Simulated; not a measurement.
Input (CCSD(T)/aug-cc-pVDZ):

Input:
```yaml
crystal:
  periodic: [false, false, false]
  atoms:
    - {symbol: N, position_ang: [-0.00000000, -0.00000000, -0.56338698]}
    - {symbol: O, position_ang: [0.00000000, 0.00000000, 0.49296360]}
basis:
  gaussian:
    orbitals: aug-cc-pVDZ
total_charge: 1
magnetization: {spin_polarized: false}
correlation: {method: ccsd_t, electrons: outside_noble_gas}
output: {forces: true}
```

End of the output:

```
cycle   1  -8.78495381 eV  change    5.2e-1 eV  update   9.5e-2
cycle   2  -9.16596648 eV  change   -3.8e-1 eV  update   3.1e-2
cycle   3  -9.26521733 eV  change   -9.9e-2 eV  update   1.3e-2
cycle   4  -9.26011034 eV  change    5.1e-3 eV  update   3.1e-3
cycle   5  -9.26435329 eV  change   -4.2e-3 eV  update   1.1e-3
cycle   6  -9.26469824 eV  change   -3.4e-4 eV  update   1.8e-4
cycle   7  -9.26476763 eV  change   -6.9e-5 eV  update   3.5e-5
cycle   8  -9.26478600 eV  change   -1.8e-5 eV  update   7.8e-6
cycle   9  -9.26477998 eV  change    6.0e-6 eV  update   1.6e-6
perturbative correction -0.37477940 eV, -0.0137728888 hartree
the calculation of the forces begins
Total energy: -3518.14134216 eV, -129.2893096427 hartree
Atom 0 at    -0.000000    -0.000000    -0.563387 Å, force    -0.000000     0.000000    -4.256745 eV/Å
Atom 1 at     0.000000     0.000000     0.492964 Å, force    -0.000000    -0.000000     4.256744 eV/Å
Dipole moment:     0.000000    -0.000000    -0.067616 e Å
```
